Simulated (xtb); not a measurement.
xtb input:

```bash
xtb mol.xyz --gfn 2 --ohess tight --chrg -1 --uhf 0
```
mol.xyz:
```
7

C     -0.30196389    -0.28854318     0.88764544
N     -0.28740788     0.93213135     0.16288910
C     -0.29110744    -0.30865185    -0.57810736
H      0.71661231     1.40236644     0.14506702
H     -1.16769981    -0.50596536    -1.06236473
H      0.60862513    -0.59712490     1.39440692
H      0.64253526    -0.62872520    -1.05599012
```

Problem. What final total energy does it print?

Solution. -9.29061 Eh (GFN2-xTB).

It need not be the lowest isomer of its formula. Whether it binds its extra electron was not tested at this geometry.
